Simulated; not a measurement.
Species: C3H7Cl, charge 0, singlet. C3H7Cl (1-chloropropane, SMILES C(C)CCl).
B3LYP-D3(BJ)/def2-TZVP minimum from the program:
```
C
H 1 1.0920
H 1 1.0920 2 106.81
C 1 1.5158 2 109.09 3 117.79
H 4 1.0883 1 111.73 2 -177.01
H 4 1.0883 5 108.92 1 123.92
C 1 1.5283 2 110.25 3 -119.79
H 7 1.0907 1 110.74 2 58.84
H 7 1.0923 8 107.73 1 -121.98
H 7 1.0923 8 107.73 9 -116.03
Cl 4 1.8082 5 106.18 6 113.97
```
Charge 0, spin multiplicity 1.

Atomisation energy term by term, kcal/mol (programs: the program). UHF or UKS for unpaired electrons; spin-orbit terms are left out. Cores are frozen in correlated methods. Rows without X2C or -DK are non-relativistic. CBS(X,Y): correlation extrapolated as X^-3, Hartree-Fock from the larger set. A bracket is a step between two methods taken in the basis named. 'core' is core correlation in cc-pwCVTZ (1s frozen past Ne), 'X2C' scalar relativity in cc-pVTZ-DK, both at CCSD(T). Where a partner has so few electrons that a lower coupled-cluster level is exact, that level stands in.

| term | basis | kcal/mol |
|---|---|---|
| Hartree-Fock | cc-pV(Q+d)Z | 746.97 |
| CCSD correlation | CBS(cc-pV(T+d)Z,cc-pV(Q+d)Z) | 225.25 |
| (T) | CBS(cc-pV(T+d)Z,cc-pV(Q+d)Z) | 13.27 |
| CCSDT(Q) - CCSD(T) | cc-pV(D+d)Z | 0.40 |
| core correlation | cc-pwCVTZ | 3.54 |
| scalar relativity | X2C, cc-pVTZ-DK | -0.78 |
| minus zero-point energy | B3LYP-D3(BJ)/def2-TZVP, harmonic | -59.55 |
| sum: D0 |  | 929.1 |
